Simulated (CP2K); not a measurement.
# AlSiH4F (SMILES [F][AlH][SiH3]): a first try and a second

Wanted: a single-point energy of AlSiH4F, GFN2-xTB.

Program for the calculation: CP2K 2026.2.

**1. The molecule**

The species is AlSiH4F (7 atoms), meant as a singlet with charge 0. SMILES: `[F][AlH][SiH3]`. The shape comes from GFN2-xTB, which is rough for such elements, and wasn't checked as a minimum.

Bond lengths: F1–Al2 1.654 Å, Al2–Si3 2.413 Å, Al2–H4 1.552 Å, Si3–H5 1.481 Å, Si3–H6 1.477 Å, Si3–H7 1.477 Å. Angles: F1–Al2–Si3 124.2°, F1–Al2–H4 108.4°, Si3–Al2–H4 127.4°, Al2–Si3–H5 111.7°, Al2–Si3–H6 115.4°, Al2–Si3–H7 114.4°, H5–Si3–H6 105.0°, H5–Si3–H7 105.0°, H6–Si3–H7 104.3°.

**2. Try one**

File qs.inp:

```
&force_eval
 method QUICKSTEP
 &dft
  charge 0
  multiplicity 1
  &qs
   method XTB
   eps_default 1.0E-10
   &xtb
    gfn_type TBLITE
    &tblite
     method GFN2
    &end tblite
    check_atomic_charges F
   &end xtb
  &end qs
  # no periodic images
  &poisson
   periodic NONE
   poisson_solver ANALYTIC
  &end poisson
  &scf
   scf_guess ATOMIC
   eps_scf 1.0E-07
   max_scf 150
   added_mos 8
   &diagonalization
    algorithm STANDARD
   &end diagonalization
   &mixing
    method DIRECT_P_MIXING
    alpha 0.4
   &end mixing
   &smear ON
    method FERMI_DIRAC
    electronic_temperature [K] 300
   &end smear
  &end scf
  # extra output
  &print
   &moments
    periodic F
    reference COM
    max_moment 1
   &end moments
   &mo ON
    energies T
    occupation_numbers T
    ndigits 6
    &each
     qs_scf 0
    &end each
    add_last NUMERIC
   &end mo
   &hirshfeld OFF
   &end hirshfeld
  &end print
 &end dft
 # structure
 &subsys
  &cell
   abc [Ang] 10.7 12.4 11.5
   periodic NONE
  &end cell
  &coord
   F      3.975670     3.988255     5.970280
   Al     5.139640     5.114705     6.303670
   Si     5.416580     7.180035     5.086980
   H      5.992100     4.599785     7.493470
   H      4.412850     7.319365     4.006530
   H      5.284550     8.411745     5.891430
   H      6.724330     7.322765     4.414380
  &end coord
 &end subsys
&end force_eval

&global
 project_name qs
 run_type ENERGY
 print_level MEDIUM
&end global
```

On the command line:

```bash
$ OMP_NUM_THREADS=1 cp2k.psmp -i qs.inp -o qs.out
```

The log of the run:

```text
*******************************************************************************
 *   ___                                                                       *
 *  /   \                                                                      *
 * [ABORT]                                                                     *
 *  \___/                            Unknown unit: Ang                         *
 *    |                                                                        *
 *  O/|                                                                        *
 * /| |                                                                        *
 * / \                                                   common/cp_units.F:384 *
 *******************************************************************************

 ===== Routine Calling Stack =====

            6 val_create_parsing
            5 section_vals_parse
            4 section_vals_parse
            3 section_vals_parse
            2 section_vals_parse
            1 read_input

Program received signal SIGABRT: Process abort signal.

Backtrace for this error:
#0  0x465cdc1bf957 in ???
#1  0x465cfca74cac in __pthread_kill_implementation
#2  0x465cfca1bfb7 in raise
#3  0x465cfca05d37 in abort
#4  0x465cdc892d83 in ???
#5  0x465cdc894297 in ???
#6  0x465cdc894497 in ???
#7  0x465cdc8c9b03 in ???
#8  0x465cdca009a7 in ???
#9  0x465cdca01aab in ???
#10  0x465cdca0367b in ???
#11  0x465cdca038f7 in ???
#12  0x465cdca038f7 in ???
#13  0x465cdca038f7 in ???
#14  0x465cdc2d9807 in ???
#15  0x465cdcb44e8b in ???
#16  0x465cdcb49d0b in ???
#17  0x465cdc260db3 in ???
#18  0x465cdc25ef13 in ???
#19  0x465cfca06573 in __libc_start_call_main
#20  0x465cfca06657 in __libc_start_main_impl
#21  0x465cdc25f06f in ???
#22  0xffffffffffffffff in ???
```

Wall time 0.16 s (1 thread of Arm Neoverse V2, shared host).

**3. Reading the log**

The input was rejected.

The log says `\___/                            Unknown unit: Ang`. Cause: the input holds a word that the program doesn't know.

**4. The mended input**

File calc.inp:

```
&global
 project_name calc
 run_type ENERGY
 print_level MEDIUM
&end

&force_eval
 method QS
 &dft
  charge 0
  multiplicity 1
  # Quickstep
  &qs
   method XTB
   eps_default 1.0E-10
   &xtb
    gfn_type TBLITE
    &tblite
     method GFN2
    &end
    check_atomic_charges F
   &end
  &end
  &poisson
   periodic NONE
   poisson_solver ANALYTIC
  &end
  # self-consistent field
  &scf
   scf_guess ATOMIC
   eps_scf 1.0E-07
   max_scf 150
   added_mos 8
   &diagonalization
    algorithm STANDARD
   &end
   &mixing
    method DIRECT_P_MIXING
    alpha 0.4
   &end
   &smear ON
    method FERMI_DIRAC
    electronic_temperature [K] 300
   &end
  &end
  # extra output
  &print
   &moments
    periodic F
    reference COM
    max_moment 1
   &end
   &mo ON
    energies T
    occupation_numbers T
    ndigits 6
    &each
     qs_scf 0
    &end
    add_last NUMERIC
   &end
   &hirshfeld OFF
   &end
  &end
 &end
 &subsys
  &cell
   abc [angstrom] 10.7 12.4 11.5
   periodic NONE
  &end
  &coord
   F      3.975670     3.988255     5.970280
   Al     5.139640     5.114705     6.303670
   Si     5.416580     7.180035     5.086980
   H      5.992100     4.599785     7.493470
   H      4.412850     7.319365     4.006530
   H      5.284550     8.411745     5.891430
   H      6.724330     7.322765     4.414380
  &end
 &end
&end
```

On the command line:

```bash
$ OMP_NUM_THREADS=1 cp2k.psmp -i calc.inp -o calc.out
```

The log of the run:

```text
CP2K| version string:                                       CP2K version 2026.2
[...]
 GLOBAL| Method name                                                        CP2K
[...]
 GLOBAL| Run type                                                         ENERGY
[...]
                             - Atoms:                                          7
[...]
                             - Spherical basis functions:                     26
[...]
 Number of electrons:                                                         18
[...]
  *** SCF run converged in    16 steps ***
[...]
  Fermi energy:                                                -0.26461773607294
[...]
 TB_DIPOLE| Moment [Debye]          0.70001675       1.80085773      -0.56907229
 TB_DIPOLE| Derivative [a.u.]       0.00000000       0.00000000       0.00000000
[...]
 ENERGY| Total FORCE_EVAL ( QS ) energy [hartree]             -9.648738242593657
[...]
```

It took 0.2 s on 1 thread of Arm Neoverse V2, shared host.

**5. Summary of results**

At GFN2-xTB:

| quantity | value |
| --- | --- |
| total energy | -9.64874 Eh |
| dipole moment (from atomic charges alone) | 2.01 D |
| HOMO energy | -10.09 eV |
| LUMO energy | -6.30 eV |
| HOMO–LUMO gap | 3.79 eV |
